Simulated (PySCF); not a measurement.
Molecule: SMILES [SiH3]CCl, CH$_{5}$ClSi.

Structure with atom numbers: `[SiH3:1][CH2:2][Cl:3]` (H(Xn): hydrogen on atom n).

Spin–spin couplings on one PBE0-D3(BJ)/def2-SVP geometry, PySCF 2.14, gas phase, non-relativistic, equivalent pairs averaged; isotopes 29Si, 1H, 13C; basis pcJ-1.

Q: How do the couplings (Hz) change with the functional? Times are CPU seconds on shared hosts with different chips, so compare them loosely.

A: 
```
functional  functions  1J(Si1,H(Si1))  1J(C2,H(C2))  1J(Si1,C2)  2J(H(C2),H(C2))  2J(Si1,H(C2))  2J(C2,H(Si1))  3J(H(Si1),H(C2))  core-s
        HF        139          -255.7         182.3      -104.0            -30.6           16.0            4.9               3.7     7.3
       LDA        139          -176.3         117.8       -31.4             -8.8            0.5            4.8               3.2     6.4
       PBE        139          -195.5         138.5       -43.2            -12.4            1.6            5.1               3.6      11
       KT2        139          -223.4         147.5       -39.4            -17.2            2.6            5.2               4.6      11
     B3LYP        139          -218.6         150.9       -54.6            -14.4            3.0            7.1               3.9      11
      PBE0        139          -203.9         143.0       -53.2            -14.8            4.1            5.1               3.6      13
     B97-2        139          -215.1         136.5       -63.2            -12.8            2.8            5.4               3.4      13
 BHandHLYP        139          -231.4         162.1       -68.3            -18.0            6.1            7.6               3.9      18
 CAM-B3LYP        139          -214.6         148.4       -55.6            -14.9            4.1            7.2               3.9      18
```

Hardware for the timed runs behind this: one thread of Arm Neoverse V1 (where recorded). Some machines were shared with other jobs.
